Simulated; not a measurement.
# Nudged elastic band run: CH6BCl

The input (input.yaml):

```yaml
crystal:
  periodic: [false, false, false]
  atoms:
    - { symbol: B, position_ang: [0.16922, -0.693751, -0.023652] }
    - { symbol: Cl, position_ang: [0.011792, -0.315988, 1.686552] }
    - { symbol: C, position_ang: [1.484795, -0.419651, -0.802557] }
    - { symbol: H, position_ang: [1.770538, -1.307575, -1.393096] }
    - { symbol: H, position_ang: [1.272922, 0.366894, -1.551962] }
    - { symbol: H, position_ang: [2.332639, -0.095132, -0.183286] }
    - { symbol: H, position_ang: [-0.814306, -1.157479, -0.54885] }
    - { symbol: H, position_ang: [-0.349365, 3.510959, 1.152274] }
    - { symbol: H, position_ang: [-0.277337, 2.781823, 1.360077] }
basis:
  gaussian: { orbitals: def2-SVP }
hamiltonian:
  xc: pbe0
neb:
  order_check: false
  images: 5
  f_tol: 0.2
  max_iterations: 60
  final_atoms:
    - { symbol: B, position_ang: [0.05318968, 0.46931319, -0.42084111] }
    - { symbol: Cl, position_ang: [0.07709946, 0.23384543, 2.27564036] }
    - { symbol: C, position_ang: [1.43860242, -0.1413094, -0.80566412] }
    - { symbol: H, position_ang: [1.53772653, -1.21958895, -0.61304965] }
    - { symbol: H, position_ang: [1.48893539, -0.01911141, -1.9075933] }
    - { symbol: H, position_ang: [2.3083552, 0.39344974, -0.39692688] }
    - { symbol: H, position_ang: [-0.96203257, -0.18665517, -0.50303734] }
    - { symbol: H, position_ang: [-0.06676679, 1.66971487, -0.27853625] }
    - { symbol: H, position_ang: [-0.27421132, 1.4704417, 2.34550827] }
  initial_path:
    images:
      - { positions_ang: [[0.16922, -0.693751, -0.023652], [0.011792, -0.315988, 1.686552], [1.484795, -0.419651, -0.802557], [1.770538, -1.307575, -1.393096], [1.272922, 0.366894, -1.551962], [2.332639, -0.095132, -0.183286], [-0.814306, -1.157479, -0.54885], [-0.349365, 3.510959, 1.152274], [-0.277337, 2.781823, 1.360077]] }
      - { positions_ang: [[0.11518006, -0.46539032, -0.00416249], [0.00474432, -0.11985233, 1.86663675], [1.45593468, -0.30508969, -0.78593338], [1.76509331, -1.24731542, -1.19101754], [1.26754248, 0.34460936, -1.63043977], [2.27182198, 0.12057926, -0.19915969], [-0.88241815, -0.80830936, -0.55249344], [-0.22080222, 2.82505079, 0.87525933], [-0.17619845, 2.32581771, 1.31681022]] }
      - { positions_ang: [[0.06114011, -0.23702965, 0.01532703], [-0.00230336, 0.07628334, 2.04672151], [1.42707436, -0.19052839, -0.76930977], [1.75964861, -1.18705584, -0.98893909], [1.26216296, 0.32232473, -1.70891753], [2.21100496, 0.33629051, -0.21503338], [-0.9505303, -0.45913971, -0.55613687], [-0.09223944, 2.13914258, 0.59824465], [-0.0750599, 1.86981242, 1.27354345]] }
      - { positions_ang: [[0.00710017, -0.00866897, 0.03481654], [-0.00935104, 0.27241901, 2.22680626], [1.39821404, -0.07596708, -0.75268615], [1.75420392, -1.12679625, -0.78686063], [1.25678345, 0.30004009, -1.7873953], [2.15018793, 0.55200177, -0.23090707], [-1.01864246, -0.10997007, -0.55978031], [0.03632334, 1.45323438, 0.32122998], [0.02607865, 1.41380713, 1.23027667]] }
      - { positions_ang: [[0.02246334, 0.15065842, -0.11706934], [0.0194658, 0.25956115, 2.24308429], [1.41167684, -0.09774785, -0.77034547], [1.68204479, -1.15772715, -0.72892364], [1.33416743, 0.19365626, -1.8274613], [2.20291035, 0.49915109, -0.286247], [-0.99977249, -0.13553177, -0.54086598], [0.00195997, 1.52539454, 0.1213079], [-0.07401801, 1.43268532, 1.60202054]] }
      - { positions_ang: [[0.03782651, 0.3099858, -0.26895522], [0.04828263, 0.24670329, 2.25936233], [1.42513963, -0.11952863, -0.7880048], [1.60988566, -1.18865805, -0.67098664], [1.41155141, 0.08727242, -1.8675273], [2.25563278, 0.44630042, -0.34158694], [-0.98090253, -0.16109347, -0.52195166], [-0.03240341, 1.59755471, -0.07861417], [-0.17411466, 1.45156351, 1.97376441]] }
      - { positions_ang: [[0.05318968, 0.46931319, -0.42084111], [0.07709946, 0.23384543, 2.27564036], [1.43860242, -0.1413094, -0.80566412], [1.53772653, -1.21958895, -0.61304965], [1.48893539, -0.01911141, -1.9075933], [2.3083552, 0.39344974, -0.39692688], [-0.96203257, -0.18665517, -0.50303734], [-0.06676679, 1.66971487, -0.27853625], [-0.27421132, 1.4704417, 2.34550827]] }
```

Command:

```bash
$ dft run input.yaml --threads 1 --pin off --max-ram 2048MiB --backend cpu --events-out ev --progress --plain --runs-dir out
```

Output, in part (warnings, iteration lines, the closing report on the highest movable image, with atoms numbered from 0):

```
NEB end point (image 0): max|allowed force component| = 2.094e-2 eV/Å (the criterion of neb.relax_end_points is 4.000e-2)
NEB end point (image 6): max|allowed force component| = 1.328e-2 eV/Å (the criterion of neb.relax_end_points is 4.000e-2)
NEB iter   1: max|band force component| = 4.345e0 eV/Å  barrier→ = 2.3652 eV  barrier← = 1.5394 eV  Δτ_max = 0.2000 Å  (168 SCF iters)
NEB iter   2: max|band force component| = 1.998e0 eV/Å  barrier→ = 1.5859 eV  barrier← = 0.7601 eV  Δτ_max = 0.2000 Å  (136 SCF iters)
NEB iter   3: max|band force component| = 1.680e0 eV/Å  barrier→ = 1.1181 eV  barrier← = 0.2923 eV  Δτ_max = 0.1004 Å  (141 SCF iters)
NEB iter   4: max|band force component| = 1.118e0 eV/Å  barrier→ = 1.1412 eV  barrier← = 0.3154 eV  Δτ_max = 0.1000 Å  (137 SCF iters)
NEB iter   5: max|band force component| = 7.063e-1 eV/Å  barrier→ = 1.1550 eV  barrier← = 0.3292 eV  Δτ_max = 0.0997 Å  (135 SCF iters)
NEB iter   6: max|band force component| = 6.813e-1 eV/Å  barrier→ = 1.1438 eV  barrier← = 0.3180 eV  Δτ_max = 0.0503 Å  (136 SCF iters)
NEB iter   7: max|band force component| = 3.833e-1 eV/Å  barrier→ = 1.1154 eV  barrier← = 0.2896 eV  CI = image 4  Δτ_max = 0.0500 Å  (134 SCF iters)
NEB iter   8: max|band force component| = 3.357e-1 eV/Å  barrier→ = 1.0948 eV  barrier← = 0.2690 eV  CI = image 4  Δτ_max = 0.0499 Å  (132 SCF iters)
NEB iter   9: max|band force component| = 1.657e-1 eV/Å  barrier→ = 1.0823 eV  barrier← = 0.2565 eV  CI = image 4  Δτ_max = 0.0000 Å  (261 SCF iters)
Total energy: -14321.19771003 eV, -526.2943085870 hartree
Atom 0 at     0.022360     0.285344    -0.034893 Å, force    -0.011214     0.150703     0.086878 eV/Å
Atom 1 at     0.174017     0.274795     2.147225 Å, force     0.023555    -0.055489     0.013765 eV/Å
Atom 2 at     1.409059    -0.064057    -0.682518 Å, force    -0.018532     0.070922    -0.024907 eV/Å
Atom 3 at     1.530746    -1.135820    -0.894445 Å, force    -0.029389    -0.028955     0.065265 eV/Å
Atom 4 at     1.468282     0.471809    -1.646598 Å, force     0.033075    -0.059972    -0.033369 eV/Å
Atom 5 at     2.262676     0.271753    -0.075648 Å, force     0.012916     0.026395    -0.017412 eV/Å
Atom 6 at    -1.024859    -0.279415    -0.210883 Å, force     0.003393    -0.006320    -0.039277 eV/Å
Atom 7 at    -0.191295     1.556618    -0.003444 Å, force     0.003484    -0.048191     0.062160 eV/Å
Atom 8 at    -0.050087     1.289073     1.096704 Å, force    -0.017287    -0.049093    -0.113103 eV/Å
Dipole moment:     0.064069     0.194619    -0.138422 e Å
```

The forces met the threshold. The threshold of 0.2 eV/Å is loose, so the images may lie well off the minimum-energy path. The order of the stationary point at the top wasn't checked. The orbitals stay closed-shell, which can raise the energy where a bond breaks towards radicals; this wasn't checked here.

Final band (atoms are numbered from 1 in the order of the input):

```json
{"image": "0", "path coordinate (Å)": "0.00", "energy (kcal/mol)": "0.0", "B1–Cl2 (Å)": "1.76", "H8–H9 (Å)": "0.76", "B1–H8 (Å)": "4.40"}
{"image": "1", "path coordinate (Å)": "0.96", "energy (kcal/mol)": "0.1", "B1–Cl2 (Å)": "1.76", "H8–H9 (Å)": "0.76", "B1–H8 (Å)": "3.72"}
{"image": "2", "path coordinate (Å)": "1.92", "energy (kcal/mol)": "0.6", "B1–Cl2 (Å)": "1.76", "H8–H9 (Å)": "0.76", "B1–H8 (Å)": "2.89"}
{"image": "3", "path coordinate (Å)": "2.88", "energy (kcal/mol)": "5.6", "B1–Cl2 (Å)": "1.80", "H8–H9 (Å)": "0.77", "B1–H8 (Å)": "1.97"}
{"image": "4", "path coordinate (Å)": "3.84", "energy (kcal/mol)": "25.0", "B1–Cl2 (Å)": "2.19", "H8–H9 (Å)": "1.14", "B1–H8 (Å)": "1.29"}
{"image": "5", "path coordinate (Å)": "4.71", "energy (kcal/mol)": "19.8", "B1–Cl2 (Å)": "2.85", "H8–H9 (Å)": "1.82", "B1–H8 (Å)": "1.22"}
{"image": "6", "path coordinate (Å)": "5.59", "energy (kcal/mol)": "19.0", "B1–Cl2 (Å)": "2.71", "H8–H9 (Å)": "2.64", "B1–H8 (Å)": "1.21"}
```

Run time: 94 s on 1 thread of Arm Neoverse V2, with other jobs on the host, peak memory 0.16 GiB.
